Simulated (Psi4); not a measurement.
# C3H2 (SMILES [CH]C#C) at UB86bPBE/cc-pVQZ (density fitting)

What is the electrostatic solvation energy at fixed shape (ddPCM, carbon tetrachloride) of C3H2 at UB86bPBE/cc-pVQZ (density fitting)? 

The calculation is run with Psi4 1.11.

**1. The system as given**

The species is C3H2 (5 atoms), typed as a triplet with charge 0. SMILES: `[CH]C#C`. The coordinates come from a GFN2-xTB relaxation.

Bond lengths: C1–C2 1.261 Å, C2–C3 1.262 Å, C1–H4 1.048 Å, C3–H5 1.047 Å. Angles: C1–C2–C3 175.8°, C2–C1–H4 174.0°, C2–C3–H5 172.2°.

**2. A single-point energy at UB86bPBE/cc-pVQZ (density fitting)**

Input file job.json:

```json
{
 "schema_name": "qcschema_input",
 "schema_version": 1,
 "molecule": {
  "schema_name": "qcschema_molecule",
  "schema_version": 2,
  "symbols": ["C", "C", "C", "H", "H"],
  "geometry": [-1.74586127, 1.14704486, -1.14543859, 0.00154958, 0.00313695, 0.0027401, 1.65037341, -1.28405, 1.14708265, -3.07679538, 2.26502573, -2.09381655, 3.17073367, -2.13115753, 2.08941348],
  "molecular_charge": 0,
  "molecular_multiplicity": 3,
  "fix_symmetry": "c1"
 },
 "driver": "energy",
 "model": {
  "method": "b86bpbe",
  "basis": "cc-pVQZ"
 },
 "keywords": {
  "reference": "uks",
  "scf_type": "df"
 }
}
```

Launch:

```
$ psi4 --qcschema job.json -n 1 --memory 1600MB
```

stdout, shortened:

```text
[...]
  Running in c1 symmetry.
[...]
  Nuclear repulsion =   48.471825332106867
[...]
  Multiplicity = 3
[...]
  Nalpha       = 11
  Nbeta        = 9
[...]
   @DF-UKS iter   1:  -115.02303150046271   -2.81923e-01   3.49669e-03 DIIS/ADIIS
[...]
   @DF-UKS iter   9:  -115.35350834428391   -2.49923e-07   9.36112e-07 DIIS
[...]
   @S^2 Observed:                2.033695414E+00
[...]
  @DF-UKS Final Energy:  -115.35350834428391
   => Energetics <=
    Nuclear Repulsion Energy =             48.4718253321068673
    One-Electron Energy =                -249.7284083070331917
    Two-Electron Energy =                 102.8026701541681973
    DFT Exchange-Correlation Energy =     -16.8995955235257931
    Empirical Dispersion Energy =           0.0000000000000000
    VV10 Nonlocal Energy =                  0.0000000000000000
    Total Energy =                       -115.3535083442839095
[...]
 Multipole Moments:
 ------------------------------------------------------------------------------------
     Multipole            Electronic (a.u.)      Nuclear  (a.u.)        Total (a.u.)
 ------------------------------------------------------------------------------------
 L = 1.  Multiply by 2.5417464519 to convert [e a0] to [Debye]
 Dipole X            :         -0.0333284            0.0735512            0.0402228
 Dipole Y            :         -0.0428376            0.1048153            0.0619777
 Dipole Z            :          0.0007490           -0.0034416           -0.0026926
 Magnitude           :                                                    0.0739348
[...]
```

The result, in JSON:

```text
{
 "driver": "energy",
 "model": {
  "method": "b86bpbe",
  "basis": "cc-pVQZ"
 },
 "success": true,
 "return_result": -115.35350834428391,
 "properties": {
  "calcinfo_nbasis": 225,
  "calcinfo_nmo": 225,
  "calcinfo_nalpha": 11,
  "calcinfo_nbeta": 9,
  "calcinfo_natom": 5,
  "nuclear_repulsion_energy": 48.47182533210687,
  "return_energy": -115.35350834428391,
  "scf_one_electron_energy": -249.7284083070332,
  "scf_two_electron_energy": 102.8026701541682,
  "scf_xc_energy": -16.899595523525793,
  "scf_dipole_moment": [0.040222782139960056, 0.06197770383600272, -0.0026926014471337217],
  "scf_total_energy": -115.35350834428391,
  "scf_iterations": 9
 }
}
```

Wall time 16 s (1 thread of Intel Xeon Platinum 8488C (Sapphire Rapids), shared host); peak memory 0.94 GiB.

**3. The energy at UB86bPBE/cc-pVQZ (density fitting, ddPCM carbon tetrachloride)**

Input file job.inp:

```
memory 1600 MB

molecule {
  0 3
  C     -0.923870     0.606990    -0.606140
  C      0.000820     0.001660     0.001450
  C      0.873340    -0.679490     0.607010
  H     -1.628170     1.198600    -1.108000
  H      1.677880    -1.127760     1.105670
  symmetry c1
}

set reference uks
set scf_type df
set ddx true
set ddx_model pcm
set ddx_solvent carbontetrachloride
set ddx_radii_set uff

energy("b86bpbe/cc-pVQZ")
```

Launch:

```
$ psi4 job.inp job.out -n 1
```

job.out, shortened:

```text
[...]
  Running in c1 symmetry.
[...]
  Nuclear repulsion =   48.471825218388609
[...]
  Multiplicity = 3
[...]
  Nalpha       = 11
  Nbeta        = 9
[...]
   @DF-UKS iter   1:  -115.02788078709519   -2.86712e-01   3.47851e-03 ADIIS/DIIS
[...]
   @DF-UKS iter   9:  -115.35476390904617   -1.96150e-07   7.01370e-07 DIIS
[...]
   @S^2 Observed:                2.033469103E+00
[...]
  @DF-UKS Final Energy:  -115.35476390904617
   => Energetics <=
    Nuclear Repulsion Energy =             48.4718252183886094
    One-Electron Energy =                -249.7526979473600477
    Two-Electron Energy =                 102.8275640846981815
    DFT Exchange-Correlation Energy =     -16.9001356933203404
    Empirical Dispersion Energy =           0.0000000000000000
    VV10 Nonlocal Energy =                  0.0000000000000000
    DD Solvation Energy =                 -0.0013195714525624
    Total Energy =                       -115.3547639090461701
[...]
 Multipole Moments:
 ------------------------------------------------------------------------------------
     Multipole            Electronic (a.u.)      Nuclear  (a.u.)        Total (a.u.)
 ------------------------------------------------------------------------------------
 L = 1.  Multiply by 2.5417464519 to convert [e a0] to [Debye]
 Dipole X            :         -0.0306934            0.0735512            0.0428578
 Dipole Y            :         -0.0382378            0.1048153            0.0665775
 Dipole Z            :          0.0003387           -0.0034416           -0.0031029
 Magnitude           :                                                    0.0792400
[...]
```

Run time: 26 s. Hardware: 1 thread of Intel Xeon Platinum 8488C (Sapphire Rapids), shared host; peak memory 0.95 GiB.

**4. Summary of results**

Level: UB86bPBE/cc-pVQZ (density fitting).

| quantity | value |
| --- | --- |
| gas phase: total energy | -115.35351 Eh |
| gas phase: dipole moment | 0.19 D |
| gas phase: HOMO energy (highest over α and β) | -5.29 eV |
| gas phase: LUMO energy (lowest over α and β) | -3.44 eV |
| gas phase: ⟨S²⟩ | 2.034 |
| ddPCM, carbon tetrachloride: total energy | -115.35476 Eh |
| ddPCM, carbon tetrachloride: dipole moment | 0.20 D |
| ddPCM, carbon tetrachloride: HOMO energy (highest over α and β) | -5.34 eV |
| ddPCM, carbon tetrachloride: LUMO energy (lowest over α and β) | -3.49 eV |
| ddPCM, carbon tetrachloride: solvent term in the energy | -3.5 kJ/mol |
| ddPCM, carbon tetrachloride: ⟨S²⟩ | 2.033 |
| energy change from gas to solvent at fixed shape | -0.034 eV |

In words: The solvent model (ddPCM, carbon tetrachloride) lowers the energy by 0.03 eV (−0.8 kcal/mol) at the same shape. It holds the electrostatic part alone, without cavity or dispersion terms.
